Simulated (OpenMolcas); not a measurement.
# CH2 (SMILES [CH2]), step by step

Aim: the energy (UHF/6-31G*), then the energy (CASSCF(2,2)/6-31G*), then the energy (CASPT2(2,2)/6-31G*), then a single-point energy (SC-NEVPT2(2,2)/6-31G*), then the energy (MRCI(2,2)/6-31G*) of CH2. 

The results are computed with OpenMolcas 26.06.

## Step 1: The molecule

CH2 has 3 atoms, charge 0, and is taken as a triplet. As SMILES, `[CH2]`. Geometry: relaxed at GFN2-xTB.

Bond lengths: C1–H2 1.062 Å, C1–H3 1.062 Å. Angles: H2–C1–H3 135.1°.

## Step 2: A single-point energy at UHF/6-31G(d) (spherical functions) (run 1)

step1.inp

```
&gateway
  baslib
  $CurrDir
  coord
  3
  angstrom
  C        0.161210      -0.206190       0.067950
  H        0.548430       0.731710       0.380840
  H       -0.709640      -0.525520      -0.448790
  basis
  6-31Gs
  group
  NoSym

&seward

&scf
  uhf
  spin
  3
  scramble
  0.25
  prorbitals
  1 1
```

The basis set 6-31G* is read from a file made from the Basis Set Exchange's data (not shown).

Run with:

```console
$ export MOLCAS_MEM=1860
$ pymolcas step1.inp > step1.log
```

The log of the run:

```text
--- Start Module: gateway ---
[...]
--- Stop Module: gateway /rc=_RC_ALL_IS_WELL_ ---
--- Start Module: seward ---
[...]
      Basis functions           18
--- Stop Module: seward /rc=_RC_ALL_IS_WELL_ ---
--- Start Module: scf ---
[...]
       Convergence after  13 Iterations
[...]
::    Total SCF energy                                -38.9209210236
[...]
      Total spin, S                                     1.0053277102
[...]
      Total electronic charge=    8.000000
      Total            charge=   -0.000000
[...]
      Dipole Moment (debye):
      Origin of the operator (angstrom)=    0.1264   -0.1617    0.0533
                   X= -3.3557E-01               Y=  4.2914E-01               Z= -1.4145E-01           Total=  5.6283E-01
      Quadrupole Moment (debye*angstrom):
[...]
--- Stop Module: scf /rc=_RC_ALL_IS_WELL_ ---
[...]
```

Wall time 1.8 s (1 thread of Arm Neoverse V1, shared host); peak memory 0.37 GiB.

## Step 3: A single-point energy at CASSCF(2,2)/6-31G(d) (spherical functions) (run 2)

step2.input

```
>>> EXPORT MOLCAS_PRINT=2
&GATEWAY
BasLib = $CurrDir
Coord
3
angstrom
C        0.161210      -0.206190       0.067950
H        0.548430       0.731710       0.380840
H       -0.709640      -0.525520      -0.448790
Basis = 6-31Gs
Group = NoSym
&SEWARD
&RASSCF
FileOrb = $CurrDir/step1.UnaOrb
Spin = 3
Nactel = 2 0 0
Inactive = 3
Ras2 = 2
OrbListing = Nothing
```

The basis set 6-31G* is read from a file made from the Basis Set Exchange's data (not shown).

Run with:

```console
$ export MOLCAS_MEM=1860
$ pymolcas step2.input > step2.log
```

The log of the run:

```text
--- Start Module: gateway ---
[...]
--- Stop Module: gateway /rc=_RC_ALL_IS_WELL_ ---
--- Start Module: seward ---
[...]
      Basis functions           18
--- Stop Module: seward /rc=_RC_ALL_IS_WELL_ ---
--- Start Module: rasscf ---
[...]
      Number of active orbitals                  2
[...]
      Spin quantum number                      1.0
[...]
      Active orbitals                            2
[...]
      Number of CSFs                             1
[...]
      Number of root(s) required                 1
[...]
      Convergence after  7 iterations
[...]
      printout of CI-coefficients larger than  0.05 for root  1
      energy=     -38.915512
      conf/sym  11     Coeff  Weight
             1  uu   1.00000 1.00000
      Natural orbitals and occupation numbers for root  1
      sym 1:   1.000000   1.000000
      ************************************************************************************************************************
      *                                                    Final results                                                     *
[...]
::    RASSCF root number  1 Total energy:    -38.91551205
[...]
      Total electronic charge=    8.000000
      Total            charge=   -0.000000
[...]
      Dipole Moment (debye):
      Origin of the operator (angstrom)=    0.1264   -0.1617    0.0533
                   X= -3.3269E-01               Y=  4.2545E-01               Z= -1.4024E-01           Total=  5.5799E-01
      Quadrupole Moment (debye*angstrom):
[...]
--- Stop Module: rasscf /rc=_RC_ALL_IS_WELL_ ---
[...]
```

It took 1.7 s on 1 thread of Arm Neoverse V1, shared host; peak memory 0.37 GiB.

## Step 4: The energy at CASPT2(2,2)/6-31G(d) (spherical functions) (run 3)

step3.inp

```
* CH2 CASPT2
&gateway
baslib=$CurrDir
coord
3
angstrom
C        0.161210      -0.206190       0.067950
H        0.548430       0.731710       0.380840
H       -0.709640      -0.525520      -0.448790
basis=6-31Gs
group=NoSym
&seward
&rasscf
fileorb=$CurrDir/step2.RasOrb
spin=3
nactel=2 0 0
inactive=3
ras2=2
orblisting=Nothing
&caspt2
imaginary=0.1
frozen=1
```

The basis set 6-31G* is read from a file made from the Basis Set Exchange's data (not shown).

Run with:

```console
$ export MOLCAS_MEM=1860
$ pymolcas step3.inp > step3.log
```

The log of the run:

```text
--- Start Module: gateway ---
[...]
--- Stop Module: gateway /rc=_RC_ALL_IS_WELL_ ---
[...]
      Basis functions           18
[...]
--- Start Module: rasscf ---
[...]
      Number of active orbitals                  2
[...]
      Spin quantum number                      1.0
[...]
      Active orbitals                            2
[...]
      Number of CSFs                             1
[...]
      Number of root(s) required                 1
[...]
      Convergence after  4 iterations
[...]
      printout of CI-coefficients larger than  0.05 for root  1
      energy=     -38.915512
      conf/sym  11     Coeff  Weight
             1  uu   1.00000 1.00000
      Natural orbitals and occupation numbers for root  1
      sym 1:   1.000000   1.000000
      ************************************************************************************************************************
      *                                                    Final results                                                     *
[...]
::    RASSCF root number  1 Total energy:    -38.91551205
[...]
      Total electronic charge=    8.000000
      Total            charge=   -0.000000
[...]
      Dipole Moment (debye):
      Origin of the operator (angstrom)=    0.1264   -0.1617    0.0533
                   X= -3.3268E-01               Y=  4.2544E-01               Z= -1.4023E-01           Total=  5.5798E-01
      Quadrupole Moment (debye*angstrom):
[...]
--- Stop Module: rasscf /rc=_RC_ALL_IS_WELL_ ---
--- Start Module: caspt2 ---
[...]
      E2 (Variational):          -0.0871075108
      Total energy:             -39.0026195559
[...]
      Reference weight:           0.97104
[...]
::    CASPT2 Root  1     Total energy:    -39.00261956
[...]
--- Stop Module: caspt2 /rc=_RC_ALL_IS_WELL_ ---
[...]
```

Run time: 1.8 s. Hardware: 1 thread of Arm Neoverse V1, shared host; peak memory 0.37 GiB.

## Step 5: A single-point energy at SC-NEVPT2(2,2)/6-31G(d) (spherical functions) (run 4)

step4.inp

```
&GATEWAY
 BasLib
 $CurrDir
 Coord
 3
 angstrom
 C        0.161210      -0.206190       0.067950
 H        0.548430       0.731710       0.380840
 H       -0.709640      -0.525520      -0.448790
 Basis
 6-31Gs
 Group
 NoSym

&SEWARD

&RASSCF
 FileOrb
 $CurrDir/step2.RasOrb
 Spin
 3
 Nactel
 2 0 0
 Inactive
 3
 Ras2
 2
 OrbListing
 Nothing

&CASPT2
 SC-NEVPT2
 Frozen
 1
```

The basis set 6-31G* is read from a file made from the Basis Set Exchange's data (not shown).

Run with:

```console
$ export MOLCAS_MEM=1860
$ pymolcas step4.inp > step4.log
```

The log of the run:

```text
--- Start Module: gateway ---

                                              &GATEWAY

                       available to each process: 1.9 GB of memory, 1 thread

 Basis Set     1 Label: C.6-31GS
 Basis set is read from library:.
 basistype.tbl is not found

 Basis Set     2 Label: H.6-31GS
 Basis set is read from library:.
 basistype.tbl is not found

++    Symmetry information:
      ---------------------

                    Character Table for C1

[... 204 lines left out ...]
      Note: transformation to natural orbitals
[... 7 lines left out ...]
      Natural orbitals and occupation numbers for root  1
[... 20 lines left out ...]
      Final state energy(ies):
[... 60 lines left out ...]
      Natural orbitals for root   1 are written to the RASORB.1 file
[... 75 lines left out ...]
 Compute H0 matrices for state    1
[... 14 lines left out ...]
--- Stop Module: caspt2 /rc=-6 ---

.########################.
.# Non-zero return code #.
.########################.

    Timing: Wall=1.51 User=1.05 System=0.44
```

Wall time 1.8 s (1 thread of Arm Neoverse V1, shared host); peak memory 0.37 GiB.

The job broke off with an error.

## Step 6: A single-point energy at MRCI(2,2)/6-31G(d) (spherical functions) (run 5)

step5.input

```
>>> EXPORT MOLCAS_PRINT=2
&GATEWAY
BasLib=$CurrDir
Coord
3
angstrom
C        0.161210      -0.206190       0.067950
H        0.548430       0.731710       0.380840
H       -0.709640      -0.525520      -0.448790
Basis=6-31Gs
Group=NoSym
&SEWARD
&RASSCF
FileOrb=$CurrDir/step2.RasOrb
Spin=3
Nactel=2 0 0
Inactive=3
Ras2=2
OrbListing=Nothing
&MOTRA
LumOrb
Frozen=1
&GUGA
Electrons=6
Spin=3
Inactive=2
Active=2
CIAll=1
&MRCI
SDCI
```

The basis set 6-31G* is read from a file made from the Basis Set Exchange's data (not shown).

Run with:

```console
$ export MOLCAS_MEM=1860
$ pymolcas step5.input > step5.log
```

The log of the run:

```text
--- Start Module: gateway ---
[...]
--- Stop Module: gateway /rc=_RC_ALL_IS_WELL_ ---
[...]
      Basis functions           18
[...]
      Number of active orbitals                  2
[...]
      Spin quantum number                      1.0
[...]
      Active orbitals                            2
[...]
      Number of CSFs                             1
[...]
      Number of root(s) required                 1
[...]
      Convergence after  4 iterations
[...]
      printout of CI-coefficients larger than  0.05 for root  1
      energy=     -38.915512
      conf/sym  11     Coeff  Weight
             1  uu   1.00000 1.00000
      Natural orbitals and occupation numbers for root  1
      sym 1:   1.000000   1.000000
      ************************************************************************************************************************
      *                                                    Final results                                                     *
[...]
::    RASSCF root number  1 Total energy:    -38.91551205
[...]
      Dipole Moment (debye):
      Origin of the operator (angstrom)=    0.1264   -0.1617    0.0533
                   X= -3.3268E-01               Y=  4.2544E-01               Z= -1.4023E-01           Total=  5.5798E-01
      Quadrupole Moment (debye*angstrom):
[...]
--- Start Module: guga ---
[...]
--- Stop Module: guga /rc=_RC_ALL_IS_WELL_ ---
--- Start Module: mrci ---
[...]
       (But an ACPF correction will be computed)
       USE THE DEFAULT ACPF G-VALUE GFAC=  0.33333333333333331
[...]
                      CI ENERGY:   -39.01720424
[...]
                ACPF CORRECTION:    -0.00297592
[...]
      Total electronic charge=    8.000000
      Total            charge=    0.000000
[...]
     ACPF CORRECTION:     -0.00297592
[...]
  CI State   1     Total energy:    -39.01720424     QDav:     -0.00453016     QACPF:     -0.00297592
[...]
```

Run time: 1.9 s. Hardware: 1 thread of Arm Neoverse V1, shared host; peak memory 0.37 GiB.

## Step 7: Summary of results

```
                                                 quantity                value
                          run 1, UHF/6-31G*: total energy         -38.92092 Eh
                         run 1, UHF/6-31G*: dipole moment               0.56 D
    run 1, UHF/6-31G*: HOMO energy (highest over α and β)            -11.06 eV
     run 1, UHF/6-31G*: LUMO energy (lowest over α and β)              4.12 eV
                                  run 1, UHF/6-31G*: ⟨S²⟩                2.016
                  run 2, CASSCF(2,2)/6-31G*: total energy         -38.91551 Eh
run 2, CASSCF(2,2)/6-31G*: dipole moment (CASSCF density)               0.56 D
                  run 3, CASPT2(2,2)/6-31G*: total energy         -39.00262 Eh
run 3, CASPT2(2,2)/6-31G*: dipole moment (CASSCF density)               0.56 D
                    run 5, MRCI(2,2)/6-31G*: total energy         -39.01720 Eh
  run 5, MRCI(2,2)/6-31G*: dipole moment (CASSCF density)               0.56 D
                             run 4, SC-NEVPT2(2,2)/6-31G*  no result (crashed)
```

In words: Mulliken charges (run 2, CASSCF(2,2)/6-31G*) run from -0.38 on C1 to +0.19 on H2; they depend strongly on the basis. Mulliken charges (run 3, CASPT2(2,2)/6-31G*) of the CASSCF density run from -0.38 on C1 to +0.19 on H2; they depend strongly on the basis. 1 of the 5 runs did not end normally.
